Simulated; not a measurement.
## Molecular dynamics of CH₅B

Input:

```yaml
crystal:
  periodic: [false, false, false]
  atoms:
    - { symbol: B, position_ang: [-0.1868, -0.3273, 0.6748] }
    - { symbol: H, position_ang: [1.3131, -0.2148, 0.813] }
    - { symbol: C, position_ang: [-0.3214, 0.4049, -0.5552] }
    - { symbol: H, position_ang: [0.8216, -0.2399, -0.0442] }
    - { symbol: H, position_ang: [-0.7349, -1.1973, 1.2046] }
    - { symbol: H, position_ang: [-1.2282, 0.3968, -1.1584] }
    - { symbol: H, position_ang: [0.3365, 1.1777, -0.9345] }
magnetization:
  spin_polarized: true
basis:
  gaussian: { orbitals: def2-SVP }
hamiltonian:
  xc: pbe
  dispersion: d4
md:
  timestep: 0.5
  n_steps: 150
  ensemble: nve
  temperature: 100.0
  initial_velocities: maxwell_boltzmann
  seed: 902713
```

Command:

```bash
$ dft run input.yaml --threads 1 --pin off --max-ram 2048MiB --backend cpu --events-out ev --progress --plain --runs-dir out
```

It starts from a rough guess of a transition structure, not a stationary point.

Output, in part (step lines, the closing report, with atoms numbered from 0):

```
md step     0: t =     0.00 fs  T =   100.0 K  F+E_penalty+E_count = -1787.28195944 eV  E_kin = 0.064630 eV  conserved = -1787.21732944 eV  (27 SCF iters)
md step     1: t =     0.50 fs  T =    90.8 K  F+E_penalty+E_count = -1787.27581392 eV  E_kin = 0.058706 eV  conserved = -1787.21710810 eV  (31 SCF iters)
md step     2: t =     1.00 fs  T =   121.5 K  F+E_penalty+E_count = -1787.29562804 eV  E_kin = 0.078499 eV  conserved = -1787.21712916 eV  (31 SCF iters)
md step     3: t =     1.50 fs  T =   191.2 K  F+E_penalty+E_count = -1787.34100849 eV  E_kin = 0.123583 eV  conserved = -1787.21742521 eV  (30 SCF iters)
md step     4: t =     2.00 fs  T =   292.9 K  F+E_penalty+E_count = -1787.40724343 eV  E_kin = 0.189303 eV  conserved = -1787.21794038 eV  (31 SCF iters)
[... lines left out ...]
Total energy: -1788.17495241 eV, -65.7142174327 hartree
Atom 0 at    -0.093419    -0.270434     0.763776 Å, force     1.119671    -3.215741     1.450618 eV/Å
Atom 1 at     0.551356     0.006356     1.850695 Å, force    -0.975643     0.607494    -1.215322 eV/Å
Atom 2 at    -0.333164     0.373501    -0.603831 Å, force     0.880204     4.667808     2.770154 eV/Å
Atom 3 at    -0.277985    -0.431851    -1.170636 Å, force     1.800542    -4.819506    -3.287795 eV/Å
Atom 4 at    -0.033188    -1.627649     0.685702 Å, force    -0.583369     1.798954     0.331719 eV/Å
Atom 5 at    -1.178851     0.656113    -1.230736 Å, force    -0.947097     1.561715     0.654741 eV/Å
Atom 6 at     0.585505     1.083830    -0.629249 Å, force    -1.294308    -0.600725    -0.704115 eV/Å
Dipole moment:    -0.059509     0.147108    -0.268867 e Å
```

The steps, from the saved trajectory:

| time (fs) | T (K) | potential energy less start (eV) | conserved less start (meV/atom) |
| --- | --- | --- | --- |
| 0.0 | 100 | 0.000 | 0.00 |
| 2.5 | 414 | -0.204 | -0.17 |
| 5.0 | 908 | -0.524 | -0.24 |
| 7.5 | 1241 | -0.739 | -0.18 |
| 10.0 | 1749 | -1.066 | -0.06 |
| 12.5 | 2765 | -1.726 | -0.50 |
| 15.0 | 2983 | -1.869 | -0.76 |
| 17.5 | 2056 | -1.264 | -0.01 |
| 20.0 | 1918 | -1.177 | -0.31 |
| 22.5 | 1940 | -1.191 | -0.27 |
| 25.0 | 2567 | -1.597 | -0.36 |
| 27.5 | 3080 | -1.935 | -1.23 |
| 30.0 | 2302 | -1.425 | -0.26 |
| 32.5 | 2202 | -1.362 | -0.48 |
| 35.0 | 1739 | -1.060 | -0.16 |
| 37.5 | 2168 | -1.340 | -0.49 |
| 40.0 | 2172 | -1.341 | -0.28 |
| 42.5 | 1914 | -1.178 | -0.81 |
| 45.0 | 1113 | -0.655 | -0.06 |
| 47.5 | 1280 | -0.764 | -0.18 |
| 50.0 | 2133 | -1.318 | -0.60 |
| 52.5 | 2757 | -1.723 | -0.77 |
| 55.0 | 2495 | -1.552 | -0.52 |
| 57.5 | 1702 | -1.037 | -0.19 |
| 60.0 | 1822 | -1.114 | -0.18 |
| 62.5 | 2428 | -1.510 | -0.74 |
| 65.0 | 2768 | -1.734 | -1.38 |
| 67.5 | 1613 | -0.978 | -0.03 |
| 70.0 | 1169 | -0.693 | -0.30 |
| 72.5 | 1378 | -0.830 | -0.67 |
| 75.0 | 1485 | -0.893 | 0.34 |

All steps were run. The conserved energy stayed within 1.4 meV per atom of its start (net change 0.34 meV per atom), so the integration is sound. The system heated up, since it started high on the potential surface and ran downhill. A run of 0.075 ps of so small a system gives no equilibrium averages. The orbitals stay closed-shell, which can raise the energy where a bond breaks towards radicals; this wasn't checked here.

The step under study would form H2–H4 and break B1–H2, C3–H4. These pairs go: H2–H4 0.99 → 3.16 Å, B1–H2 1.51 → 1.29 Å, C3–H4 1.41 → 0.99 Å. In the last frame they stand as before the step (other bonds may differ from the relaxed reactants and products). Also parted: B1–H4 1.24 → 1.95 Å. It ends as one piece, CH5B. Pairs count as bonded within 1.25 times the sum of covalent radii (0.12 Å more for H–H).

Last frame:

```xyz
7
Properties=species:S:1:pos:R:3
B -0.093 -0.270 0.764
H 0.551 0.006 1.851
C -0.333 0.373 -0.604
H -0.278 -0.432 -1.171
H -0.033 -1.628 0.686
H -1.179 0.656 -1.231
H 0.586 1.084 -0.629
```

Time of the run: 3.2 min on 1 thread of Arm Neoverse V1, with other jobs on the host, peak memory 0.098 GiB.
